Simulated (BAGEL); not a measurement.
# HOF (hypofluorous acid) at FCI/STO-3G (density fitting with cc-pvqz-jkfit)

What is the energy change on altering one bond length of HOF (hypofluorous acid) at FCI/STO-3G (density fitting with cc-pvqz-jkfit)? 

Program for the calculation: BAGEL 1.2.2.

7 further runs of the same task are left out: 7 set aside as unsound or not needed.

## 1. Starting point

HOF: 3 atoms, total charge 0, spin state singlet. SMILES: `OF`. Geometry: relaxed at PBE0-D4/def2-TZVP.

Bond lengths: O1–F2 1.406 Å, O1–H3 0.969 Å. Angles: F2–O1–H3 99.1°.

## 2. The energy at FCI/STO-3G (density fitting with cc-pvqz-jkfit)

Input file calc.json:

```json
{ "bagel": [

{
  "title": "molecule",
  "basis": "sto-3g",
  "df_basis": "cc-pvqz-jkfit",
  "angstrom": true,
  "geometry": [
    { "atom": "O", "xyz": [       0.430590,      -0.210340,       0.216330 ] },
    { "atom": "F", "xyz": [      -0.221910,       1.014620,      -0.010980 ] },
    { "atom": "H", "xyz": [      -0.208690,      -0.804280,      -0.205350 ] }
  ]
},

{ "title": "hf", "charge": 0 },

{ "title": "fci", "nstate": 1, "charge": 0, "ncore": 2 }

]}
```

Launch:

```
$ BAGEL_NUM_THREADS=1 BAGEL calc.json > calc.out
```

What it wrote:

```text
* using 1 threads per process

  ===============================================================
  ===============================================================

  *** Geometry ***

  { "atom" : "O", "xyz" : [      0.813697,     -0.397485,      0.408804 ] },
  { "atom" : "F", "xyz" : [     -0.419349,      1.917354,     -0.020749 ] },
  { "atom" : "H", "xyz" : [     -0.394367,     -1.519869,     -0.388055 ] },

  Number of auxiliary basis functions:      263

  Since a DF basis is specified, we compute 2- and 3-index integrals:
    o Being stored without compression. Storage requirement is 0.000 GB

  Number of basis functions:       11
  Number of electrons      :       18

    * METHOD: MOLECULE                             0.03

  *** RHF ***

  === Nuclear Repulsion ===
    34.0627011079

      * DIIS with orbital gradients will be used.

  === RHF iteration (sto-3g) ===
      0       -172.34939439          0.02053459           0.00
      1       -172.36760972          0.00531456           0.00
      2       -172.36897377          0.00109644           0.00
      3       -172.36902598          0.00018160           0.00
      4       -172.36902792          0.00006782           0.00
      5       -172.36902836          0.00001620           0.00
      6       -172.36902839          0.00000505           0.00
      7       -172.36902840          0.00000117           0.00
      8       -172.36902840          0.00000014           0.00
      9       -172.36902840          0.00000003           0.00
     10       -172.36902840          0.00000001           0.00
    * SCF iteration converged.

    * Permanent dipole moment:
           (    0.367856,     0.378711,     0.246741) a.u.

    * METHOD: HF                                   0.03

  ---------------------------
        FCI calculation
  ---------------------------

  Performs exactly the same way as Knowles & Handy 1984 CPL

  o alpha-beta strings
      length:            72
  o size of the space
      determinant space:  1296
      spin-adapted space: 540

  o single displacement lists (alpha)
      length:           756
  o single displacement lists (beta)
      length:           756

     guess   0:   closed 1111111..            open .........

  === FCI iteration ===

      0  0      -172.36902840     1.06e-02      0.00
      1  0      -172.45046988     3.30e-03      0.00
      2  0      -172.45718154     1.05e-03      0.00
      3  0      -172.45777549     2.61e-04      0.00
      4  0      -172.45781456     1.04e-04      0.00
      5  0      -172.45782027     3.86e-05      0.00
      6  0      -172.45782119     1.59e-05      0.00
      7  0      -172.45782132     7.24e-06      0.00
      8  0      -172.45782135     2.61e-06      0.00
      9  0      -172.45782135     1.01e-06      0.00
     10  0      -172.45782135     4.03e-07      0.00
     11  0      -172.45782135     1.38e-07      0.00
     12  0      -172.45782135     5.30e-08      0.00
     13  0      -172.45782135     1.68e-08      0.00
     14  0      -172.45782135     4.89e-09      0.00
     15  0      -172.45782135     1.75e-09      0.00
     16  0      -172.45782135     5.77e-10      0.00
     17  0      -172.45782135     1.78e-10      0.00
     18  0 *    -172.45782135     6.03e-11      0.00

     * ci vector, state   0, <S^2> = -0.0000
       2222222..    -0.9692998361
       2222.222.     0.1437807840
       22.2222.2     0.0615699347
       2222ab22.    -0.0611554381
       2222ba22.    -0.0611554381
       22222.22.     0.0514851018

    * METHOD: FCI                                  0.01

  ===============================================================
```

Run time: 0.24 s. Hardware: 1 thread of Arm Neoverse V2, shared host.

## 3. The distorted shape, same level

Input file input.json:

```json
{ "bagel" : [

{
  "title" : "molecule",
  "basis" : "sto-3g",
  "df_basis" : "cc-pvqz-jkfit",
  "angstrom" : true,
  "geometry" : [
    { "atom" : "O", "xyz" : [    0.526465,   -0.121265,    0.279571 ] },
    { "atom" : "F", "xyz" : [   -0.126035,    1.103695,    0.052261 ] },
    { "atom" : "H", "xyz" : [   -0.208690,   -0.804280,   -0.205350 ] }
  ]
},
{
  "title" : "hf"
},
{
  "title" : "fci",
  "nstate" : 1,
  "ncore" : 2
}

]}
```

Launch:

```
$ BAGEL_NUM_THREADS=1 BAGEL input.json > input.out
```

What it wrote:

```text
* using 1 threads per process

  ===============================================================
  ===============================================================

  *** Geometry ***

  { "atom" : "O", "xyz" : [      0.994875,     -0.229158,      0.528313 ] },
  { "atom" : "F", "xyz" : [     -0.238172,      2.085681,      0.098759 ] },
  { "atom" : "H", "xyz" : [     -0.394367,     -1.519869,     -0.388055 ] },

  Number of auxiliary basis functions:      263

  Since a DF basis is specified, we compute 2- and 3-index integrals:
    o Being stored without compression. Storage requirement is 0.000 GB

  Number of basis functions:       11
  Number of electrons      :       18

    * METHOD: MOLECULE                             0.03

  *** RHF ***

  === Nuclear Repulsion ===
    33.3609564735

      * DIIS with orbital gradients will be used.

  === RHF iteration (sto-3g) ===
      0       -172.33839341          0.02124248           0.00
      1       -172.35853641          0.00569266           0.00
      2       -172.36013927          0.00106746           0.00
      3       -172.36018374          0.00020845           0.00
      4       -172.36018598          0.00006409           0.00
      5       -172.36018633          0.00001425           0.00
      6       -172.36018635          0.00000418           0.00
      7       -172.36018636          0.00000150           0.00
      8       -172.36018636          0.00000024           0.00
      9       -172.36018636          0.00000004           0.00
     10       -172.36018636          0.00000001           0.00
     11       -172.36018636          0.00000000           0.00
    * SCF iteration converged.

    * Permanent dipole moment:
           (    0.337606,     0.366965,     0.228603) a.u.

    * METHOD: HF                                   0.04

  ---------------------------
        FCI calculation
  ---------------------------

  Performs exactly the same way as Knowles & Handy 1984 CPL

  o alpha-beta strings
      length:            72
  o size of the space
      determinant space:  1296
      spin-adapted space: 540

  o single displacement lists (alpha)
      length:           756
  o single displacement lists (beta)
      length:           756

     guess   0:   closed 1111111..            open .........

  === FCI iteration ===

      0  0      -172.36018636     1.08e-02      0.00
      1  0      -172.45086762     3.63e-03      0.00
      2  0      -172.45959376     1.23e-03      0.00
      3  0      -172.46040844     3.48e-04      0.00
      4  0      -172.46047848     1.53e-04      0.00
      5  0      -172.46049229     5.82e-05      0.00
      6  0      -172.46049409     2.96e-05      0.00
      7  0      -172.46049457     1.40e-05      0.00
      8  0      -172.46049469     7.29e-06      0.00
      9  0      -172.46049473     3.27e-06      0.00
     10  0      -172.46049473     1.34e-06      0.00
     11  0      -172.46049473     4.94e-07      0.00
     12  0      -172.46049473     2.47e-07      0.00
     13  0      -172.46049473     1.09e-07      0.00
     14  0      -172.46049473     4.52e-08      0.00
     15  0      -172.46049473     1.45e-08      0.00
     16  0      -172.46049473     4.24e-09      0.00
     17  0      -172.46049473     1.44e-09      0.00
     18  0      -172.46049473     5.19e-10      0.00
     19  0      -172.46049473     2.16e-10      0.00
    ** throwing out 1 trial vectors **
     20  0 *    -172.46049473     8.19e-11      0.00

     * ci vector, state   0, <S^2> = 0.0000
       2222222..    -0.9629712513
       2222.222.     0.1291383075
       22.2222.2     0.0715767581
       2222.22ba    -0.0584977470
       2222.22ab    -0.0584977470
       22222.2.2     0.0576482197

    * METHOD: FCI                                  0.02

  ===============================================================
```

It took 0.24 s on 1 thread of Arm Neoverse V2, shared host.

## 4. Results

Level: FCI/STO-3G (density fitting with cc-pvqz-jkfit), 2 core orbitals frozen.

| quantity | value |
| --- | --- |
| first shape: total energy | -172.45782 Eh |
| distorted shape: total energy | -172.46049 Eh |
| energy change with the O1–H3 bond stretched from 0.969 to 1.115 Å | -0.073 eV |

**Reading.** With the O1–H3 bond stretched from 0.969 to 1.115 Å the energy falls by 0.07 eV (7.0 kJ/mol). The first shape isn't relaxed at this level, so the change isn't measured from a minimum. The minimal basis adds a large error of its own.
